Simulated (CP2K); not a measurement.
# U-revPBE-D3(BJ)/TZV2P-MOLOPT-PBE-GTH (core potential) run of SiH2OF (SMILES O[SiH]F)

Aim: the vertical ionisation energy of SiH2OF at U-revPBE-D3(BJ)/TZV2P-MOLOPT-PBE-GTH (core potential), from 2 runs. 

The results are computed with CP2K 2026.2.

1 further run of the same task is left out (set aside as unsound or not needed).

## Step 1: The system as given

SiH2OF: 5 atoms, total charge 0, spin state doublet. As SMILES, `O[SiH]F`. Geometry: relaxed at PBE0-D4/def2-TZVP. This is one conformer, not always the lowest.

Bond lengths: O1–Si2 1.636 Å, Si2–F3 1.603 Å, O1–H4 0.959 Å, Si2–H5 1.490 Å. Angles: O1–Si2–F3 110.5°, O1–Si2–H5 105.3°, F3–Si2–H5 107.6°, Si2–O1–H4 119.2°.

## Step 2: A single-point energy at U-revPBE-D3(BJ)/TZV2P-MOLOPT-PBE-GTH (core potential)

Input file molecule.xyz:

```xyz
5

O     -0.615200    -0.884600    -0.276300
Si     0.283900     0.245700     0.493100
F      0.207000     1.646500    -0.283100
H     -1.564500    -0.765100    -0.338000
H      1.688800    -0.242600     0.404400
```

Input file run.inp:

```
&GLOBAL
 PROJECT run
 RUN_TYPE ENERGY
 PRINT_LEVEL MEDIUM
&END GLOBAL

&FORCE_EVAL
 METHOD Quickstep
 &DFT
  BASIS_SET_FILE_NAME BASIS_MOLOPT_UZH
  POTENTIAL_FILE_NAME POTENTIAL_UZH
  MULTIPLICITY 2
  SPIN_POLARIZED T
  &QS
   METHOD GPW
   EPS_DEFAULT 1.0E-10
  &END QS
  &MGRID
   CUTOFF 400
   REL_CUTOFF 50
   NGRIDS 4
  &END MGRID
  &POISSON
   PERIODIC NONE
   POISSON_SOLVER MULTIPOLE
  &END POISSON
  &SCF
   SCF_GUESS ATOMIC
   EPS_SCF 1.0E-06
   MAX_SCF 40
   &OT
    MINIMIZER CG
    PRECONDITIONER FULL_ALL
   &END OT
   &OUTER_SCF
    EPS_SCF 1.0E-06
    MAX_SCF 8
   &END OUTER_SCF
  &END SCF
  &XC
   &XC_FUNCTIONAL
    &PBE
     PARAMETRIZATION REVPBE
    &END PBE
   &END XC_FUNCTIONAL
   &VDW_POTENTIAL
    POTENTIAL_TYPE PAIR_POTENTIAL
    &PAIR_POTENTIAL
     TYPE DFTD3(BJ)
     PARAMETER_FILE_NAME dftd3.dat
     REFERENCE_FUNCTIONAL revPBE
     R_CUTOFF 15
    &END PAIR_POTENTIAL
   &END VDW_POTENTIAL
  &END XC
  &PRINT
   &MOMENTS
    PERIODIC F
    REFERENCE COM
    MAX_MOMENT 1
   &END MOMENTS
   &MO_CUBES
    NLUMO 3
    NHOMO -1
    WRITE_CUBE F
   &END MO_CUBES
   &HIRSHFELD OFF
   &END HIRSHFELD
  &END PRINT
 &END DFT
 &SUBSYS
  &CELL
   ABC 10.3 9.5 7.8
   PERIODIC NONE
  &END CELL
  &TOPOLOGY
   COORD_FILE_NAME molecule.xyz
   COORD_FILE_FORMAT XYZ
   &CENTER_COORDINATES
   &END CENTER_COORDINATES
  &END TOPOLOGY
  &KIND O
   BASIS_SET TZV2P-MOLOPT-PBE-GTH-q6
   POTENTIAL GTH-PBE-q6
  &END KIND
  &KIND Si
   BASIS_SET TZV2P-MOLOPT-PBE-GTH-q4
   POTENTIAL GTH-PBE-q4
  &END KIND
  &KIND F
   BASIS_SET TZV2P-MOLOPT-PBE-GTH-q7
   POTENTIAL GTH-PBE-q7
  &END KIND
  &KIND H
   BASIS_SET TZV2P-MOLOPT-PBE-GTH-q1
   POTENTIAL GTH-PBE-q1
  &END KIND
 &END SUBSYS
&END FORCE_EVAL
```

Launch:

```
OMP_NUM_THREADS=1 cp2k.psmp run.inp > run.out
```

The program printed:

```text
CP2K| version string:                                       CP2K version 2026.2
[...]
 GLOBAL| Method name                                                        CP2K
[...]
 GLOBAL| Run type                                                         ENERGY
[...]
 DFT| Spin unrestricted (spin-polarized) Kohn-Sham calculation               UKS
 DFT| Multiplicity                                                             2
[...]
 DFT| Charge                                                                   0
[...]
 FUNCTIONAL| PBE:
[...]
 QS| Method:                                                                 GPW
[...]
 QS| Density cutoff [a.u.]:                                                200.0
[...]
 QS| Relative density cutoff [a.u.]:                                        25.0
[...]
                             - Atoms:                                          5
[...]
                             - Spherical basis functions:                    115
[...]
 Number of electrons:                                                         10
[...]
     1 OT CG       0.15E+00    4.8     0.08958131       -43.2046045600 -4.32E+01
[...]
    30 OT CG       0.15E+00    5.9     0.00000072       -45.4845155349 -2.23E-10
  *** SCF run converged in    30 steps ***
[...]
  Overlap energy of the core charge distribution:               0.00000005344516
  Self energy of the core charge distribution:               -118.96595040376165
  Core Hamiltonian energy:                                     33.39781345167019
  Hartree energy:                                              50.28637529460349
  Exchange-correlation energy:                                -10.19671821023634
  Dispersion energy:                                           -0.00603572061909
  Total energy:                                               -45.48451553489824
[...]
                     Mulliken Population Analysis
 #  Atom  Element  Kind  Atomic population (alpha,beta) Net charge  Spin moment
       1     O        1         3.190826     3.126829    -0.317655     0.063998
       2     Si       2         2.104123     1.293843     0.602034     0.810280
       3     F        3         3.682870     3.655624    -0.338494     0.027246
       4     H        4         0.435735     0.439029     0.125236    -0.003295
       5     H        4         0.586446     0.484675    -0.071122     0.101771
 # Total charge and spin       10.000000     9.000000    -0.000000     1.000000
[...]
  Dipole moment [Debye]
    X= -0.1102786E+01 Y= -0.5822836E+00 Z=  0.5023426E+00  Total=      1.3444476
[...]
 WARNING : did not converge in ot_eigensolver
 number of iterations          299  exceeded maximum
 current gradient / target gradient   3.4578153288596482E-004  /    1.0000000000000001E-005
[...]
 WARNING : did not converge in ot_eigensolver
 number of iterations          299  exceeded maximum
 current gradient / target gradient   1.2087392257687731E-004  /    1.0000000000000001E-005
[...]
 HOMO - LUMO gap [eV] :    5.398485
 ENERGY| Total FORCE_EVAL ( QS ) energy [hartree]            -45.484515534898243
[...]
```

It took 4 min on 1 thread of Intel Xeon Platinum 8175M at 2.50GHz (Skylake/Cascade Lake), shared host; peak memory 0.85 GiB.

## Step 3: The singlet cation, same level

Changes to run.inp since step 2:

```diff
@@ -7,3 +7,3 @@
 &FORCE_EVAL
- METHOD Quickstep
+ METHOD QS
  &DFT
@@ -11,4 +11,4 @@
   POTENTIAL_FILE_NAME POTENTIAL_UZH
-  MULTIPLICITY 2
-  SPIN_POLARIZED T
+  CHARGE 1
+  MULTIPLICITY 1
   &QS
@@ -17,2 +17,3 @@
   &END QS
+  # real-space grids
   &MGRID
@@ -26,2 +27,3 @@
   &END POISSON
+  # self-consistent field
   &SCF
@@ -30,4 +32,4 @@
    MAX_SCF 40
-   &OT
-    MINIMIZER CG
+   &OT ON
+    MINIMIZER DIIS
     PRECONDITIONER FULL_ALL
@@ -36,5 +38,6 @@
     EPS_SCF 1.0E-06
-    MAX_SCF 8
+    MAX_SCF 10
    &END OUTER_SCF
   &END SCF
+  # functional
   &XC
@@ -55,2 +58,3 @@
   &END XC
+  # extra output
   &PRINT
@@ -62,3 +66,3 @@
    &MO_CUBES
-    NLUMO 3
+    NLUMO 1
     NHOMO -1
@@ -71,9 +75,15 @@
  &SUBSYS
+  # vacuum box
   &CELL
-   ABC 10.3 9.5 7.8
+   ABC [angstrom] 10.3 9.5 7.8
    PERIODIC NONE
   &END CELL
+  &COORD
+   O     -0.615200    -0.884600    -0.276300
+   Si     0.283900     0.245700     0.493100
+   F      0.207000     1.646500    -0.283100
+   H     -1.564500    -0.765100    -0.338000
+   H      1.688800    -0.242600     0.404400
+  &END COORD
   &TOPOLOGY
-   COORD_FILE_NAME molecule.xyz
-   COORD_FILE_FORMAT XYZ
    &CENTER_COORDINATES
```

Launch:

```
OMP_NUM_THREADS=1 cp2k.psmp -i run.inp > run.out 2>&1
```

The program printed, shortened:

```text
CP2K| version string:                                       CP2K version 2026.2
[...]
 GLOBAL| Method name                                                        CP2K
[...]
 GLOBAL| Run type                                                         ENERGY
[...]
 DFT| Spin restricted Kohn-Sham (RKS) calculation                            RKS
 DFT| Multiplicity                                                             1
[...]
 DFT| Charge                                                                   1
[...]
 FUNCTIONAL| PBE:
[...]
 QS| Method:                                                                 GPW
[...]
 QS| Density cutoff [a.u.]:                                                200.0
[...]
 QS| Relative density cutoff [a.u.]:                                        25.0
[...]
                             - Atoms:                                          5
[...]
                             - Spherical basis functions:                    115
[...]
 Number of electrons:                                                         18
[...]
     1 OT DIIS     0.15E+00    2.8     0.20455834       -42.6749952872 -4.27E+01
[...]
     4 OT DIIS     0.15E+00    3.1     0.00000031       -45.1640428392 -8.80E-10
  *** SCF run converged in     4 steps ***
[...]
  Overlap energy of the core charge distribution:               0.00000005344516
  Self energy of the core charge distribution:               -118.96595040376165
  Core Hamiltonian energy:                                     32.89054917867738
  Hartree energy:                                              50.77386434060264
  Exchange-correlation energy:                                 -9.85647028753566
  Dispersion energy:                                           -0.00603572061909
  Total energy:                                               -45.16404283919121
[...]
                     Mulliken Population Analysis
 #  Atom  Element  Kind  Atomic population                           Net charge
       1     O        1          6.146321                             -0.146321
       2     Si       2          2.910908                              1.089092
       3     F        3          7.208498                             -0.208498
[...]
  Dipole moment [Debye]
    X= -0.4565850E+00 Y= -0.1403936E+01 Z=  0.2965997E+01  Total=      3.3131018
[...]
 HOMO - LUMO gap [eV] :    3.329079
 ENERGY| Total FORCE_EVAL ( QS ) energy [hartree]            -45.164042839191211
[...]
```

It took 2.4 min on 1 thread of Intel Xeon Platinum 8175M at 2.50GHz (Skylake/Cascade Lake), shared host; peak memory 0.69 GiB.

## Step 4: Summary of results

At U-revPBE-D3(BJ)/TZV2P-MOLOPT-PBE-GTH (core potential):

```
                                          quantity          value
                      doublet SiH2OF: total energy   -45.48452 Eh
                     doublet SiH2OF: dipole moment         1.34 D
doublet SiH2OF: HOMO energy (highest over α and β)       -5.10 eV
 doublet SiH2OF: LUMO energy (lowest over α and β)       -2.94 eV
                 doublet SiH2OF: dispersion energy  -15.85 kJ/mol
                              doublet SiH2OF: ⟨S²⟩          0.752
                      singlet cation: total energy   -45.16404 Eh
                       singlet cation: HOMO energy      -15.43 eV
                       singlet cation: LUMO energy      -12.10 eV
                     singlet cation: HOMO–LUMO gap        3.33 eV
                 singlet cation: dispersion energy  -15.85 kJ/mol
vertical ionisation energy (to the singlet cation)       8.721 eV
```

**Reading.** The vertical ionisation energy comes to 8.72 eV (201 kcal/mol).
